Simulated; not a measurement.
Results of PBE (PAW) for rock-salt BaSe.

Numerical settings: plane-wave cutoff 520 eV, 10×10×10 k mesh, Fermi–Dirac smearing 0.01 eV, scalar-relativistic PAW data made under PBE.

Pressure at four volumes; x = ln(V/36.880 Å³). One pressure is withheld.

| V (Å³/atom) | x | P (GPa) |
|---|---|---|
| 34.667 | -0.0619 | 2.552 |
| 36.880 | 0.0000 | 0.000 |
| 38.355 | 0.0392 | -1.291 |
| 39.093 | 0.0583 | ? |

Pass a parabola P(x) through the three rows shown, estimate the bulk modulus and its pressure derivative near zero pressure, and predict the withheld pressure.

Slopes between the rows: (0.000 − (2.552))/(0.0000 − (-0.0619)) = -41.23 and (-1.291 − (0.000))/(0.0392 − (0.0000)) = -32.93 GPa. Their difference over the span 0.1011 is c = 8.30/0.1011 = 82.1 GPa, so P(x) = 2.552 + (-41.23)(x − (-0.0619)) + 82.1 (x − (-0.0619))(x − (0.0000)). At the middle row B = −dP/dx = −[-41.23 + 82.1 × 0.0619] = 36.1 GPa, and B′ = dB/dP = 2c/B = 4.5. At x = 0.0583 the parabola gives -1.829 GPa; the run gives -1.839 GPa. The Birch–Murnaghan fit to the energies at all volumes has B0 = 35.9 GPa and B′ = 4.4.

Spin–orbit coupling is not included.
